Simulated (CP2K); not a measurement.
# CH6BN (SMILES BCN) at PM6, part 2 of 2

CP2K 2026.2. Earlier steps stand in the parts before.

**3. The doublet cation at the same level**

The input, run.inp:

```
&GLOBAL
    PROJECT run
    RUN_TYPE ENERGY_FORCE
    PRINT_LEVEL MEDIUM
&END GLOBAL

&FORCE_EVAL
    METHOD QS
    &DFT
        CHARGE 1
        MULTIPLICITY 2
        LSD T
        &QS
            METHOD PM6
            EPS_DEFAULT 1.0E-10
            &SE
                &COULOMB
                    CUTOFF [angstrom] 50
                    RC_RANGE [angstrom] 0
                &END COULOMB
                &EXCHANGE
                    CUTOFF [angstrom] 50
                    RC_RANGE [angstrom] 0
                &END EXCHANGE
            &END SE
        &END QS
        # no periodic images
        &POISSON
            PERIODIC NONE
            POISSON_SOLVER ANALYTIC
        &END POISSON
        # self-consistent field
        &SCF
            SCF_GUESS ATOMIC
            EPS_SCF 1.0E-06
            MAX_SCF 100
            ADDED_MOS 8
            &DIAGONALIZATION
                ALGORITHM STANDARD
            &END DIAGONALIZATION
            &MIXING
                METHOD DIRECT_P_MIXING
                ALPHA 0.4
            &END MIXING
        &END SCF
        # extra output
        &PRINT
            &MOMENTS
                PERIODIC F
                REFERENCE COM
                MAX_MOMENT 1
            &END MOMENTS
            &MO ON
                ENERGIES T
                OCCUPATION_NUMBERS T
                NDIGITS 6
                &EACH
                    QS_SCF 0
                &END EACH
                ADD_LAST NUMERIC
            &END MO
            &HIRSHFELD OFF
            &END HIRSHFELD
        &END PRINT
    &END DFT
    &SUBSYS
        # box in angstrom
        &CELL
            ABC 18.7 19.8 18.1
            PERIODIC NONE
        &END CELL
        &COORD
            SCALED T
            B    0.52673797   0.56505758   0.50547956
            C    0.51982353   0.48637273   0.49857459
            N    0.47476952   0.45246919   0.55298287
            H    0.56852567   0.59259596   0.46812983
            H    0.48942406   0.59588232   0.54467790
            H    0.50146257   0.47717222   0.44115359
            H    0.57250695   0.46220808   0.50120276
            H    0.46442086   0.40411768   0.53780276
            H    0.42749305   0.47682424   0.55884641
        &END COORD
    &END SUBSYS
    # extra output
    &PRINT
        &FORCES ON
        &END FORCES
    &END PRINT
&END FORCE_EVAL
```

On the command line:

```bash
$ OMP_NUM_THREADS=1 cp2k.psmp -i run.inp -o run.out
```

Output:

```text
CP2K| version string:                                       CP2K version 2026.2
 CP2K| Input file name                                                   run.inp

 GLOBAL| Basis set file name                                           BASIS_SET
 GLOBAL| Potential file name                                           POTENTIAL
 GLOBAL| Coordinate file name                                      __STD_INPUT__
 GLOBAL| Method name                                                        CP2K
 GLOBAL| Project name                                                        run
 GLOBAL| Run type                                                   ENERGY_FORCE
 GLOBAL| FFT library                                                       FFTW3
 GLOBAL| Diagonalization library                                       ScaLAPACK
 GLOBAL| Global print level                                               MEDIUM
 GLOBAL| Total number of message passing processes                             1
 GLOBAL| Number of threads for this process                                    1
 GLOBAL| CPU model name                                                  UNKNOWN

 CELL| Volume [angstrom^3]:                                          6701.706000
 CELL| Vector a [angstrom]:      18.700     0.000     0.000   |a| =    18.700000
 CELL| Vector b [angstrom]:       0.000    19.800     0.000   |b| =    19.800000
 CELL| Vector c [angstrom]:       0.000     0.000    18.100   |c| =    18.100000
 CELL| Angle (b,c), alpha [degree]:                                    90.000000
 CELL| Angle (a,c), beta  [degree]:                                    90.000000
 CELL| Angle (a,b), gamma [degree]:                                    90.000000
 CELL| Numerically orthorhombic:                                             YES
 CELL| Periodicity                                                          NONE

 GENERATE|  Preliminary Number of Bonds generated:                             0
 GENERATE|  Achieved consistency in connectivity generation.

                                   2008 - 2015

 SEMIEMPIRICAL|                             Coulomb Integral cutoff/taper values
 SEMIEMPIRICAL| Cutoff [a.u.]                                             94.486
 SEMIEMPIRICAL| Taper  [a.u.]                                             94.486
 SEMIEMPIRICAL| Range  [a.u.]                                              0.000

 SEMIEMPIRICAL|                            Exchange Integral cutoff/taper values
 SEMIEMPIRICAL| Cutoff [a.u.]                                             94.486
 SEMIEMPIRICAL| Taper  [a.u.]                                             94.486
 SEMIEMPIRICAL| Range  [a.u.]                                              0.000

 ATOMIC KIND INFORMATION

  1. Atomic kind: B                                     Number of atoms:       1

     Orbital Basis Set                                              Boron_STO-6G

       Number of orbital shell sets:                                           2
       Number of orbital shells:                                               2
       Number of primitive Cartesian functions:                               12
       Number of Cartesian basis functions:                                    4
       Number of spherical basis functions:                                    4
       Norm type:                                                              2

     AE Potential information for                                          Boron
       Gaussian exponent of the core charge distribution:               2.974420
       Electronic configuration (s p d ...):                       2   1   0   0

  2. Atomic kind: C                                     Number of atoms:       1

     Orbital Basis Set                                             Carbon_STO-6G

       Number of orbital shell sets:                                           2
       Number of orbital shells:                                               2
       Number of primitive Cartesian functions:                               12
       Number of Cartesian basis functions:                                    4
       Number of spherical basis functions:                                    4
       Norm type:                                                              2

     AE Potential information for                                         Carbon
       Gaussian exponent of the core charge distribution:               3.373250
       Electronic configuration (s p d ...):                       2   2   0   0

  3. Atomic kind: N                                     Number of atoms:       1

     Orbital Basis Set                                           Nitrogen_STO-6G

       Number of orbital shell sets:                                           2
       Number of orbital shells:                                               2
       Number of primitive Cartesian functions:                               12
       Number of Cartesian basis functions:                                    4
       Number of spherical basis functions:                                    4
       Norm type:                                                              2

     AE Potential information for                                       Nitrogen
       Gaussian exponent of the core charge distribution:               3.555556
       Electronic configuration (s p d ...):                       2   3   0   0

  4. Atomic kind: H                                     Number of atoms:       6

     Orbital Basis Set                                           Hydrogen_STO-6G

       Number of orbital shell sets:                                           1
       Number of orbital shells:                                               1
       Number of primitive Cartesian functions:                                6
       Number of Cartesian basis functions:                                    1
       Number of spherical basis functions:                                    1
       Norm type:                                                              2

     AE Potential information for                                       Hydrogen
       Gaussian exponent of the core charge distribution:              12.500000
       Electronic configuration (s p d ...):                       1   0   0   0

 MOLECULE KIND INFORMATION

 All atoms are their own molecule, skipping detailed information

 TOTAL NUMBERS AND MAXIMUM NUMBERS

  Total number of            - Atomic kinds:                                   4
                             - Atoms:                                          9
                             - Shell sets:                                    12
                             - Shells:                                        12
                             - Primitive Cartesian functions:                 72
                             - Cartesian basis functions:                     18
                             - Spherical basis functions:                     18

  Maximum angular momentum of the orbital basis functions:                     1

 MODULE QUICKSTEP: ATOMIC COORDINATES IN ANGSTROM

   Atom Kind Element         X             Y             Z       Z(eff)     Mass
      1    1 B     5      9.850000     11.188140      9.149180   3.0000  10.8110
      2    2 C     6      9.720700      9.630180      9.024200   4.0000  12.0107
      3    3 N     7      8.878190      8.958890     10.008990   5.0000  14.0067
[... 5 lines of this table left out ...]
      9    4 H     1      7.994120      9.441120     10.115120   1.0000   1.0079

 SCF PARAMETERS         Density guess:                                    ATOMIC
                        --------------------------------------------------------
                        max_scf:                                             100
                        max_scf_history:                                       0
                        max_diis:                                              4
                        --------------------------------------------------------
                        eps_scf:                                        1.00E-06
                        eps_scf_history:                                0.00E+00
                        eps_diis:                                       1.00E-01
                        eps_eigval:                                     1.00E-05
                        --------------------------------------------------------
                        level_shift [a.u.]:                             0.000000
                        added MOs                                         8    8
                        --------------------------------------------------------
                        Mixing method:                           DIRECT_P_MIXING
                        --------------------------------------------------------
                        No outer SCF

 PW_GRID| Information for grid number                                          1
 PW_GRID| Cutoff [a.u.]                                                      1.0
 PW_GRID| spherical cutoff:                                                   NO
 PW_GRID|   Bounds   1             -7       7                Points:          15
 PW_GRID|   Bounds   2             -9       8                Points:          18
 PW_GRID|   Bounds   3             -7       7                Points:          15
 PW_GRID| Volume element (a.u.^3)   11.17         Volume (a.u.^3)     45225.3544
 PW_GRID| Grid span                                                    FULLSPACE

 POISSON| Solver                                                        ANALYTIC
 POISSON| Periodicity                                                       NONE

 Extrapolation method: initial_guess

 Spin 1

 Number of electrons:                                                          9
 Number of occupied orbitals:                                                  9
 Number of molecular orbitals:                                                17

 Spin 2

 Number of electrons:                                                          8
 Number of occupied orbitals:                                                  8
 Number of molecular orbitals:                                                16

 Number of orbital functions:                                                 18
 Number of independent orbital functions:                                     18

 SCF WAVEFUNCTION OPTIMIZATION

  Step     Update method      Time    Convergence         Total energy    Change
  ------------------------------------------------------------------------------
     1 P_Mix/Diag. 0.40E+00    0.0     0.38793883       -10.5453731131 -1.05E+01
     2 P_Mix/Diag. 0.40E+00    0.0     0.23631000       -12.2382069109 -1.69E+00
     3 P_Mix/Diag. 0.40E+00    0.0     0.14444981       -13.4838894437 -1.25E+00
[... 4 lines of this table left out ...]
     8 P_Mix/Diag. 0.40E+00    0.0     0.09748466       -15.5393846363 -1.32E-01
     9 DIIS/Diag.  0.49E-02    0.0     0.14679779       -15.6220732645 -8.27E-02
    10 P_Mix/Diag. 0.40E+00    0.0     0.00451957       -15.7762382273 -1.54E-01
    11 DIIS/Diag.  0.47E-03    0.0     0.00460782       -15.7762795051 -4.13E-05
    12 DIIS/Diag.  0.95E-03    0.0     0.00226279       -15.7764180473 -1.39E-04
    13 DIIS/Diag.  0.13E-02    0.0     0.00137231       -15.7763681073  4.99E-05
    14 DIIS/Diag.  0.13E-02    0.0     0.00116604       -15.7763471817  2.09E-05
    15 DIIS/Diag.  0.11E-02    0.0     0.00835051       -15.7763794259 -3.22E-05
    16 DIIS/Diag.  0.89E-04    0.0     0.00065238       -15.7764844182 -1.05E-04
    17 DIIS/Diag.  0.55E-04    0.0     0.00025299       -15.7764850800 -6.62E-07
    18 DIIS/Diag.  0.21E-04    0.0     0.00008044       -15.7764852286 -1.49E-07
    19 DIIS/Diag.  0.11E-04    0.0     0.00008428       -15.7764852470 -1.84E-08
    20 DIIS/Diag.  0.35E-05    0.0     0.00003417       -15.7764852543 -7.39E-09
    21 DIIS/Diag.  0.11E-05    0.0     0.00000979       -15.7764852554 -1.04E-09
    22 DIIS/Diag.  0.25E-06    0.0     0.00000076       -15.7764852555 -8.93E-11

  *** SCF run converged in    22 steps ***

  Core-core repulsion energy [eV]:                            905.43354053498274
  Core Hamiltonian energy [eV]:                              -650.24933850745344
  Two-electron integral energy [eV]:                        -1368.96839644262195
  Electronic energy [eV]:                                   -1334.73353672876442

  Total energy [eV]:                                         -429.29999619378168

  Atomic reference energy [eV]:                               438.92273783664450
  Heat of formation [kcal/mol]:                               221.90571151079300

 MO| ALPHA EIGENVALUES AND OCCUPATION NUMBERS
 MO|
 MO|  Index      Eigenvalue [a.u.]        Eigenvalue [eV]             Occupation
 MO|      1              -1.437952             -39.128666               1.000000
 MO|      2              -1.113004             -30.286380               1.000000
 MO|      3              -0.933647             -25.405829               1.000000
[... 13 lines of this table left out ...]
 MO|     17               0.015163               0.412606               0.000000
 MO| Sum:                                                               9.000000
 MO| E(Fermi):           -0.595663 a.u.        -16.208823 eV
 MO| Band gap:            0.419834 a.u.         11.424251 eV

 MO| BETA EIGENVALUES AND OCCUPATION NUMBERS
 MO|
 MO|  Index      Eigenvalue [a.u.]        Eigenvalue [eV]             Occupation
 MO|      1              -1.380700             -37.570746               1.000000
 MO|      2              -1.094241             -29.775808               1.000000
 MO|      3              -0.912228             -24.822974               1.000000
[... 12 lines of this table left out ...]
 MO|     16              -0.000811              -0.022058               0.000000
 MO| Sum:                                                               8.000000
 MO| E(Fermi):           -0.594839 a.u.        -16.186392 eV
 MO| Band gap:            0.289959 a.u.          7.890192 eV

 POPULATION ANALYSIS

 # Atom  Element  Kind  Atomic population (alpha,beta)   Net charge  Spin moment
      1     B        1           1.389429     1.380875     0.229696     0.008554
      2     C        2           2.253376     2.280307    -0.533682    -0.026931
      3     N        3           2.901766     1.905874     0.192360     0.995891
[... 5 lines of this table left out ...]
      9     H        4           0.358889     0.390711     0.250399    -0.031822
 # Total charge and spin         9.000000     8.000000     1.000000

 SE_DIPOLE| Dipole type                                             non-periodic
 SE_DIPOLE| Moment [a.u.]           0.82325399       1.18571855      -0.04539864
 SE_DIPOLE| Moment [Debye]          2.09250271       3.01379566      -0.11539181
 SE_DIPOLE| Derivative [a.u.]       0.00000000       0.00000000       0.00000000

 ENERGY| Total FORCE_EVAL ( QS ) energy [hartree]            -15.776485255469243

 FORCES| Atomic forces [hartree/bohr]
 FORCES|   Atom     x               y               z               |f|
 FORCES|      1  2.53872435E-03  2.06511479E-02  8.32678825E-05   2.08067769E-02
 FORCES|      2 -2.13521276E-03 -1.78212424E-02  3.77988003E-02   4.18438181E-02
 FORCES|      3 -2.53381213E-02  1.22481990E-02 -7.39661565E-02   7.91393144E-02
[... 6 lines of this table left out ...]
 FORCES| Sum     5.68989300E-16 -1.66533454E-16  1.45716772E-16
 FORCES| Total atomic force                                       6.10504375E-16

 MEMORY| Estimated peak process memory [MiB]                                 138

 -------------------------------------------------------------------------------
 ----                             MULTIGRID INFO                            ----
 -------------------------------------------------------------------------------
 total grid count     :          1806              cutoff [a.u.]            1.00

 -------------------------------------------------------------------------------
 -                                                                             -
 -                                T I M I N G                                  -
 -                                                                             -
 -------------------------------------------------------------------------------
 SUBROUTINE                       CALLS  ASD         SELF TIME        TOTAL TIME
                                MAXIMUM       AVERAGE  MAXIMUM  AVERAGE  MAXIMUM
 CP2K                                 1  1.0    0.004    0.004    0.091    0.091
 qs_forces                            1  2.0    0.000    0.000    0.080    0.080
 qs_energies                          1  3.0    0.000    0.000    0.078    0.078
 scf_env_do_scf                       1  4.0    0.000    0.000    0.076    0.076
 scf_env_do_scf_inner_loop           22  5.0    0.001    0.001    0.076    0.076
 qs_scf_new_mos                      22  6.0    0.000    0.000    0.055    0.055
 calculate_dm_sparse                 44  7.0    0.000    0.000    0.037    0.037
 cp_dbcsr_plus_fm_fm_t               44  8.0    0.000    0.000    0.037    0.037
 dbcsr_multiply_generic              44  9.0    0.002    0.002    0.028    0.028
 rebuild_ks_matrix                   23  6.9    0.000    0.000    0.016    0.016
 build_se_fock_matrix                23  7.9    0.000    0.000    0.016    0.016
 qs_ks_update_qs_env                 22  6.0    0.000    0.000    0.016    0.016
 make_m2s                            88 10.0    0.001    0.001    0.015    0.015
 build_fock_matrix_coulomb           23  8.9    0.003    0.003    0.013    0.013
 dbcsr_finalize                     799 11.1    0.003    0.003    0.009    0.009
 -------------------------------------------------------------------------------

 -------------------------------------------------------------------------------
```

It took 0.48 s on 1 thread of Arm Neoverse N1, shared host; peak memory 0.14 GiB.

**4. What came out**

The summary covers parts 1 to 2.

Level: PM6.

```
                                                 quantity           value
                              singlet CH6BN: total energy    -16.09695 Eh
                             singlet CH6BN: dipole moment          2.14 D
 singlet CH6BN: heat of formation at this unrelaxed shape   20.8 kcal/mol
                  singlet CH6BN: largest force on an atom      1.087 eV/Å
                             doublet cation: total energy    -15.77649 Eh
       doublet cation: HOMO energy (highest over α and β)       -16.19 eV
        doublet cation: LUMO energy (lowest over α and β)        -8.30 eV
doublet cation: heat of formation at this unrelaxed shape  221.9 kcal/mol
                 doublet cation: largest force on an atom      4.070 eV/Å
       vertical ionisation energy (to the doublet cation)        8.720 eV
```

What this shows: The vertical ionisation energy comes to 8.72 eV (841 kJ/mol). The largest force (singlet CH6BN) is 1.09 eV/Å: the shape isn't a stationary point for this species at this level.
